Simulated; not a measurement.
## Nudged elastic band run: BFH₂O

Input file:

```yaml
crystal:
  periodic: [false, false, false]
  atoms:
    - { symbol: B, position_ang: [0.385089, -0.014783, 0.086367] }
    - { symbol: O, position_ang: [0.571142, -0.118983, 1.411296] }
    - { symbol: H, position_ang: [-0.25663, -0.208935, 1.899841] }
    - { symbol: H, position_ang: [1.331554, 0.102632, -0.646608] }
    - { symbol: F, position_ang: [-0.846256, -0.041331, -0.419297] }
basis:
  gaussian: { orbitals: def2-SVP }
hamiltonian:
  xc: pbe0
neb:
  order_check: false
  images: 5
  f_tol: 0.05
  max_iterations: 60
  final_atoms:
    - { symbol: B, position_ang: [-0.31538341, -0.50949949, -0.88667884] }
    - { symbol: O, position_ang: [0.76820753, 0.36266424, 1.32082488] }
    - { symbol: H, position_ang: [0.55308081, -0.40101313, 1.869823] }
    - { symbol: H, position_ang: [1.53110299, 0.05618779, 0.81499913] }
    - { symbol: F, position_ang: [-1.35210892, 0.2102606, -0.78736917] }
  initial_path:
    images:
      - { positions_ang: [[0.385089, -0.014783, 0.086367], [0.571142, -0.118983, 1.411296], [-0.25663, -0.208935, 1.899841], [1.331554, 0.102632, -0.646608], [-0.846256, -0.041331, -0.419297]] }
      - { positions_ang: [[0.25680742, -0.01209295, 0.05728287], [0.68854919, -0.07524287, 1.3802157], [-0.16652967, -0.22736369, 1.81946253], [1.35108104, 0.06623946, -0.42536153], [-0.94500899, -0.03293994, -0.50000058]] }
      - { positions_ang: [[0.12852583, -0.00940291, 0.02819875], [0.80595639, -0.03150274, 1.3491354], [-0.07642933, -0.24579238, 1.73908406], [1.37060809, 0.02984692, -0.20411505], [-1.04376197, -0.02454889, -0.58070416]] }
      - { positions_ang: [[0.00024425, -0.00671286, -0.00088538], [0.92336358, 0.01223739, 1.3180551], [0.013671, -0.26422107, 1.65870559], [1.39013513, -0.00654562, 0.01713142], [-1.14251496, -0.01615783, -0.66140774]] }
      - { positions_ang: [[-0.10496497, -0.1743084, -0.29614986], [0.8716449, 0.12904634, 1.31897836], [0.19347427, -0.30981843, 1.72907806], [1.43712442, 0.01436551, 0.28308733], [-1.21237961, 0.05931498, -0.70339488]] }
      - { positions_ang: [[-0.21017419, -0.34190395, -0.59141435], [0.81992621, 0.24585529, 1.31990162], [0.37327754, -0.35541578, 1.79945053], [1.4841137, 0.03527665, 0.54904323], [-1.28224426, 0.13478779, -0.74538203]] }
      - { positions_ang: [[-0.31538341, -0.50949949, -0.88667884], [0.76820753, 0.36266424, 1.32082488], [0.55308081, -0.40101313, 1.869823], [1.53110299, 0.05618779, 0.81499913], [-1.35210892, 0.2102606, -0.78736917]] }
```

Launched with:

```bash
$ dft run input.yaml --threads 1 --pin off --max-ram 2048MiB --backend cpu --events-out ev --progress --plain --runs-dir out
```

Output, in part (warnings, iteration lines, the closing report on the highest movable image, with atoms numbered from 0):

```
NEB end point (image 0): max|allowed force component| = 7.566e-3 eV/Å (the criterion of neb.relax_end_points is 1.000e-2)
NEB end point (image 6): max|allowed force component| = 5.817e-3 eV/Å (the criterion of neb.relax_end_points is 1.000e-2)
NEB iter   1: max|band force component| = 7.705e0 eV/Å  barrier→ = 6.7389 eV  barrier← = 2.6975 eV  Δτ_max = 0.2000 Å  (157 SCF iters)
NEB iter   2: max|band force component| = 4.837e0 eV/Å  barrier→ = 5.2774 eV  barrier← = 1.2359 eV  Δτ_max = 0.2000 Å  (144 SCF iters)
NEB iter   3: max|band force component| = 2.182e0 eV/Å  barrier→ = 4.7927 eV  barrier← = 0.7513 eV  Δτ_max = 0.1959 Å  (147 SCF iters)
NEB iter   4: max|band force component| = 1.602e0 eV/Å  barrier→ = 4.6394 eV  barrier← = 0.5980 eV  Δτ_max = 0.1115 Å  (142 SCF iters)
NEB iter   5: max|band force component| = 8.122e-1 eV/Å  barrier→ = 4.5899 eV  barrier← = 0.5485 eV  Δτ_max = 0.1033 Å  (129 SCF iters)
NEB iter   6: max|band force component| = 1.049e0 eV/Å  barrier→ = 4.4840 eV  barrier← = 0.4426 eV  Δτ_max = 0.0509 Å  (128 SCF iters)
NEB iter   7: max|band force component| = 8.519e-1 eV/Å  barrier→ = 4.5116 eV  barrier← = 0.4702 eV  CI = image 4  Δτ_max = 0.1028 Å  (127 SCF iters)
NEB iter   8: max|band force component| = 7.104e-1 eV/Å  barrier→ = 4.6804 eV  barrier← = 0.6390 eV  CI = image 4  Δτ_max = 0.0514 Å  (128 SCF iters)
NEB iter   9: max|band force component| = 5.937e-1 eV/Å  barrier→ = 4.7323 eV  barrier← = 0.6909 eV  CI = image 4  Δτ_max = 0.0345 Å  (122 SCF iters)
NEB iter  10: max|band force component| = 4.740e-1 eV/Å  barrier→ = 4.7450 eV  barrier← = 0.7036 eV  CI = image 4  Δτ_max = 0.0510 Å  (126 SCF iters)
NEB iter  11: max|band force component| = 3.223e-1 eV/Å  barrier→ = 4.7401 eV  barrier← = 0.6987 eV  CI = image 4  Δτ_max = 0.0300 Å  (131 SCF iters)
NEB iter  12: max|band force component| = 2.566e-1 eV/Å  barrier→ = 4.7332 eV  barrier← = 0.6918 eV  CI = image 4  Δτ_max = 0.0510 Å  (118 SCF iters)
NEB iter  13: max|band force component| = 2.222e-1 eV/Å  barrier→ = 4.7298 eV  barrier← = 0.6883 eV  CI = image 4  Δτ_max = 0.0512 Å  (127 SCF iters)
NEB iter  14: max|band force component| = 1.561e-1 eV/Å  barrier→ = 4.7279 eV  barrier← = 0.6865 eV  CI = image 4  Δτ_max = 0.0206 Å  (121 SCF iters)
NEB iter  15: max|band force component| = 1.021e-1 eV/Å  barrier→ = 4.7260 eV  barrier← = 0.6846 eV  CI = image 4  Δτ_max = 0.0126 Å  (125 SCF iters)
NEB iter  16: max|band force component| = 9.344e-2 eV/Å  barrier→ = 4.7251 eV  barrier← = 0.6837 eV  CI = image 4  Δτ_max = 0.0123 Å  (122 SCF iters)
NEB iter  17: max|band force component| = 4.668e-2 eV/Å  barrier→ = 4.7246 eV  barrier← = 0.6831 eV  CI = image 4  Δτ_max = 0.0000 Å  (240 SCF iters)
Total energy: -5460.97630278 eV, -200.6871775445 hartree
Atom 0 at     0.143758     0.033479    -0.412885 Å, force     0.014915     0.018661     0.000186 eV/Å
Atom 1 at     0.626338     0.249541     1.078881 Å, force     0.007212    -0.017175    -0.016943 eV/Å
Atom 2 at     0.206877    -0.345530     1.736887 Å, force    -0.014932     0.008153     0.008411 eV/Å
Atom 3 at     1.368757    -0.207477     0.363683 Å, force     0.017040    -0.000238     0.004333 eV/Å
Atom 4 at    -1.160833    -0.011413    -0.434966 Å, force    -0.024235    -0.009401     0.004012 eV/Å
Dipole moment:    -0.012706    -0.211214     0.621065 e Å
```

It converged. Neighbouring images differ by up to 2.1 eV, so the band resolves the path poorly. A vibrational analysis at the climbing image gives one clearly imaginary mode, 1385i cm⁻¹: a first-order saddle point. The orbitals stay closed-shell, which can raise the energy where a bond breaks towards radicals; this wasn't checked here.

Final band (atoms are numbered from 1 in the order of the input):

| image | path coordinate (Å) | energy (eV) | B1–O2 (Å) | B1–H4 (Å) | O2–H4 (Å) |
| --- | --- | --- | --- | --- | --- |
| 0 | 0.00 | 0.00 | 1.34 | 1.20 | 2.21 |
| 1 | 0.43 | 0.29 | 1.34 | 1.20 | 2.12 |
| 2 | 0.86 | 1.13 | 1.35 | 1.20 | 1.92 |
| 3 | 1.29 | 3.24 | 1.42 | 1.26 | 1.53 |
| 4 | 1.72 | 4.72 | 1.58 | 1.47 | 1.13 |
| 5 | 2.39 | 4.11 | 2.23 | 2.18 | 0.97 |
| 6 | 3.06 | 4.04 | 2.61 | 2.57 | 0.97 |

The run took 71 s on 1 thread of Arm Neoverse V2, with other jobs on the host, peak memory 0.094 GiB.
